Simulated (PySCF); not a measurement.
# Li2 at other levels of theory, part 2 of 2

PySCF 2.14.0; each run moves one setting of the base script, with the edits that it forces. Earlier steps stand in the parts before.

### Step 6. Wb97x-v (RKS)

Variant 4 changes functional: none (Hartree–Fock) → wb97x-v; SCF type: RHF → RKS; step after the SCF: ccsd → analyze.

input.py reads:

```python
from pyscf import gto, dft

mol = gto.M(
    atom='Li 0 0 0; Li 0 0 2.57',
    basis='6-311++g**',
    charge=0,
    spin=0,
    verbose=4,
)
mf = dft.RKS(mol, xc='wb97x-v')
mf.kernel()
mf.analyze()
print('orbital energies (hartree):', mf.mo_energy[..., max(0, mol.nelec[1]-3):mol.nelec[0]+3].round(4))
```

Launch:

```sh
> OMP_NUM_THREADS=1 python input.py
```

Standard output:

```text
[... 36 set-up lines left out, the same as in an earlier log ...]
XC functionals = wb97x-v
    N. Mardirossian and M. Head-Gordon.,  Phys. Chem. Chem. Phys. 16, 9904-9924 (2014)
[... 8 set-up lines left out, the same as in an earlier log ...]
** Following is NLC and NLC Grids **
NLC functional = wb97x-v
[... 13 set-up lines left out, the same as in an earlier log ...]
init E= -14.923356176456
  HOMO = -0.188231136311334  LUMO = -0.0348772795824277  gap/eV = 4.17297
cycle= 1 E= -14.9863897569784  delta_E= -0.063  |g|= 0.0364  |ddm|= 0.798
  HOMO = -0.203148355018966  LUMO = -0.00467203755770873  gap/eV = 5.40082
cycle= 2 E= -14.9877057308844  delta_E= -0.00132  |g|= 0.0119  |ddm|= 0.0617
  HOMO = -0.198686389099859  LUMO = -0.0016570759756096  gap/eV = 5.36144
cycle= 3 E= -14.9879704083779  delta_E= -0.000265  |g|= 0.00233  |ddm|= 0.0405
  HOMO = -0.197716124165098  LUMO = -0.00117678222828577  gap/eV = 5.34811
cycle= 4 E= -14.9879869424292  delta_E= -1.65e-05  |g|= 0.000441  |ddm|= 0.0174
  HOMO = -0.197799377543568  LUMO = -0.00119984193358968  gap/eV = 5.34975
cycle= 5 E= -14.9879874928043  delta_E= -5.5e-07  |g|= 7.36e-05  |ddm|= 0.00426
  HOMO = -0.197836441171066  LUMO = -0.00121552943926151  gap/eV = 5.35033
cycle= 6 E= -14.9879875072119  delta_E= -1.44e-08  |g|= 1.02e-05  |ddm|= 0.000699
  HOMO = -0.197836558335013  LUMO = -0.00121574858999551  gap/eV = 5.35032
cycle= 7 E= -14.987987499764  delta_E= 7.45e-09  |g|= 6.37e-07  |ddm|= 0.000103
  HOMO = -0.197836705677351  LUMO = -0.00121319010427934  gap/eV = 5.35040
cycle= 8 E= -14.9879874997646  delta_E= -6.32e-13  |g|= 1.4e-07  |ddm|= 3.97e-06
  HOMO = -0.197836702415779  LUMO = -0.00121331697165195  gap/eV = 5.35039
Extra cycle  E= -14.9879874997647  delta_E= -6.39e-14  |g|= 4.39e-08  |ddm|= 9.37e-07
converged SCF energy = -14.9879874997647
**** SCF Summaries ****
Total Energy =                         -14.987987499764692
Nuclear Repulsion Energy =               1.853149765867705
One-electron Energy =                  -23.320526279205232
Two-electron Energy =                    6.479389013572835
Two-electron Coulomb Energy =           10.174982020760810
DFT Exchange-Correlation Energy =       -3.695593007187975
HOMO-LUMO gap [eV] =                     5.350394841879378
**** MO energy ****
MO #1   energy= -2.09938158579971  occ= 2
MO #2   energy= -2.09879301894155  occ= 2
MO #3   energy= -0.197836702415779 occ= 2
MO #4   energy= -0.00121331697165195 occ= 0
MO #5   energy= 0.0126805654903096 occ= 0
MO #6   energy= 0.012680565490312  occ= 0
MO #7   energy= 0.0135001412325174 occ= 0
MO #8   energy= 0.0199693965272592 occ= 0
MO #9   energy= 0.0249501569272466 occ= 0
MO #10  energy= 0.0249501569272481 occ= 0
MO #11  energy= 0.0326186307834302 occ= 0
MO #12  energy= 0.0372637888088033 occ= 0
MO #13  energy= 0.0372637888088054 occ= 0
MO #14  energy= 0.045297884040068  occ= 0
MO #15  energy= 0.049180422524155  occ= 0
MO #16  energy= 0.073970515101789  occ= 0
MO #17  energy= 0.0739705151017929 occ= 0
MO #18  energy= 0.09573951952625   occ= 0
MO #19  energy= 0.131623911286567  occ= 0
MO #20  energy= 0.141906956043891  occ= 0
MO #21  energy= 0.141906956043895  occ= 0
MO #22  energy= 0.149275481299908  occ= 0
MO #23  energy= 0.165820998905966  occ= 0
MO #24  energy= 0.181832754980751  occ= 0
MO #25  energy= 0.181832754980758  occ= 0
MO #26  energy= 0.279069666873574  occ= 0
MO #27  energy= 0.481106376420171  occ= 0
MO #28  energy= 0.495605132278576  occ= 0
MO #29  energy= 0.495605132278581  occ= 0
MO #30  energy= 0.514399691625143  occ= 0
MO #31  energy= 0.514399849132562  occ= 0
MO #32  energy= 0.537864620518704  occ= 0
MO #33  energy= 0.555854588997186  occ= 0
MO #34  energy= 0.555854588997187  occ= 0
MO #35  energy= 0.556122343181203  occ= 0
MO #36  energy= 0.556122343181204  occ= 0
MO #37  energy= 0.599066242537449  occ= 0
MO #38  energy= 0.599066274215419  occ= 0
MO #39  energy= 0.712776506821986  occ= 0
MO #40  energy= 0.756685841901104  occ= 0
MO #41  energy= 0.756685841901109  occ= 0
MO #42  energy= 0.953461993182504  occ= 0
MO #43  energy= 3.68604297480502   occ= 0
MO #44  energy= 3.80352946406231   occ= 0
 ** Mulliken pop on meta-lowdin orthogonal AOs  **
 ** Mulliken pop  **
pop of  0 Li 1s           1.99960
pop of  0 Li 2s           0.96329
pop of  0 Li 3s           0.00076
pop of  0 Li 4s           0.00084
pop of  0 Li 5s           0.00048
pop of  0 Li 2px          0.00000
pop of  0 Li 2py          0.00000
pop of  0 Li 2pz          0.02374
pop of  0 Li 3px          0.00000
pop of  0 Li 3py          0.00000
pop of  0 Li 3pz          0.00647
pop of  0 Li 4px          0.00000
pop of  0 Li 4py          0.00000
pop of  0 Li 4pz          0.00444
pop of  0 Li 5px          0.00000
pop of  0 Li 5py          0.00000
pop of  0 Li 5pz          0.00002
pop of  0 Li 3dxy         0.00000
pop of  0 Li 3dyz         0.00000
pop of  0 Li 3dz^2        0.00035
pop of  0 Li 3dxz         0.00000
pop of  0 Li 3dx2-y2      0.00000
pop of  1 Li 1s           1.99960
pop of  1 Li 2s           0.96329
pop of  1 Li 3s           0.00076
pop of  1 Li 4s           0.00084
pop of  1 Li 5s           0.00048
pop of  1 Li 2px          0.00000
pop of  1 Li 2py          0.00000
pop of  1 Li 2pz          0.02374
pop of  1 Li 3px          0.00000
pop of  1 Li 3py          0.00000
pop of  1 Li 3pz          0.00647
pop of  1 Li 4px          0.00000
pop of  1 Li 4py          0.00000
pop of  1 Li 4pz          0.00444
pop of  1 Li 5px          0.00000
pop of  1 Li 5py          0.00000
pop of  1 Li 5pz          0.00002
pop of  1 Li 3dxy         0.00000
pop of  1 Li 3dyz         0.00000
pop of  1 Li 3dz^2        0.00035
pop of  1 Li 3dxz         0.00000
pop of  1 Li 3dx2-y2      0.00000
 ** Mulliken atomic charges  **
charge of    0Li =     -0.00000
charge of    1Li =      0.00000
Dipole moment(X, Y, Z, Debye): -0.00000,  0.00000,  0.00000
orbital energies (hartree): [-2.0994e+00 -2.0988e+00 -1.9780e-01 -1.2000e-03  1.2700e-02  1.2700e-02]
```

It took 20 s on 1 thread of Intel Xeon 6975P-C, shared host.

This run: E(SCF) = -14.987987 Eh, 8 cycles, μ = 0.00 D.

### Step 7. Comparison

This closing draws on all 2 parts.

```csv
run,E(SCF) (hartree),from base (eV),cycles,gap (eV),after the SCF
base,-14.868925,0,7,5.10,CCSD correlation -1.669 eV
CISD,-14.868925,0.0000,7,5.10,CISD correlation -1.601 eV
mn15 (RKS),-15.011591,not comparable,8,2.78,n/a
wb97 (RKS),-14.980055,not comparable,7,5.43,n/a
wb97x-v (RKS),-14.987987,not comparable,8,5.35,n/a
```

Wall time on 1 thread of Intel Xeon 6975P-C, shared host, start-up included: base 0.71 s; CISD 0.68 s; mn15 (RKS) 1.2 s; wb97 (RKS) 1.1 s; wb97x-v (RKS) 20 s.

What this shows: On the same reference and core, CCSD gains 1.67 eV in 0.71 s; CISD reaches 96 % of that in 0.68 s. A lower total energy from another functional means nothing by itself. The dearest run is “wb97x-v (RKS)”, at 20 s against 0.71 s.
